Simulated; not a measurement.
What does this script print? It uses the DFT code, driven from Python.

Script `ip_c4h4o.py`:
```python
'''Vertical ionisation energy and electron affinity of C4H4O.'''

import dft as az


def energy_of(molecule, charge=0, unpaired=0):
    calc = molecule.calculation().basis(gaussian='def2-SVPD').functional('r2scan')
    if charge:
        calc = calc.charge(charge)
    if unpaired:
        calc = calc.spin('collinear', total=unpaired)
    return calc.run(threads=1, backend='cpu').report['free_energy_ev']

GEOMETRY = '''
O     2.15120    0.62190   -0.52710
C     0.96140    0.33290   -0.23640
C    -0.30780    1.06920    0.05830
C    -1.01730   -0.08760    0.24620
C     0.18900   -0.84550   -0.03300
H    -0.56490    2.11900    0.10470
H    -2.04110   -0.33110    0.49630
H     0.09670   -1.45270   -0.96000
H     0.53280   -1.42600    0.85100
'''


def main() -> None:
    c4h4o = az.Crystal.molecule()
    for line in GEOMETRY.strip().splitlines():
        symbol, *xyz = line.split()
        c4h4o = c4h4o.atom(symbol, [float(v) for v in xyz])

    # total-energy differences at one geometry
    parent = energy_of(c4h4o, 0, 0)
    cation = energy_of(c4h4o, 1, 1)
    print(f'E(N)   = {parent:.5f} eV')
    print(f'E(N-1) = {cation:.5f} eV  (1 unpaired)')
    print(f'vertical ionisation energy {cation - parent:.3f} eV')
    anion = energy_of(c4h4o, -1, 1)
    print(f'E(N+1) = {anion:.5f} eV  (1 unpaired)')
    print(f'vertical electron affinity {parent - anion:.3f} eV' + ('' if anion < parent else ' (unbound in this basis)'))
    print(f'fundamental gap IP - EA = {cation + anion - 2 * parent:.3f} eV')


if __name__ == '__main__':
    main()
```

Running `python ip_c4h4o.py` prints:
```text
E(N)   = -6249.71019 eV
E(N-1) = -6240.16027 eV  (1 unpaired)
vertical ionisation energy 9.550 eV
E(N+1) = -6249.83484 eV  (1 unpaired)
vertical electron affinity 0.125 eV
fundamental gap IP - EA = 9.425 eV
```

At this unrelaxed geometry removing an electron costs 9.55 eV and adding one releases 0.12 eV.

Caveats:
- Total energies depend on the basis set; only differences at equal settings carry meaning.
- The geometry is a force-field or estimated start, not a minimum of this method, and the basis set is short of its limit. All parts are taken at fixed geometry, without zero-point energy. At an unrelaxed start these energies can be a whole eV from those at the minimum, and a small affinity can change sign.
- Wall time of the script: 50 s on 1 thread of Arm Neoverse V1, on a shared host, peak memory 0.39 GiB.

(Lines on the test bed's own set-up are left out of the output.)
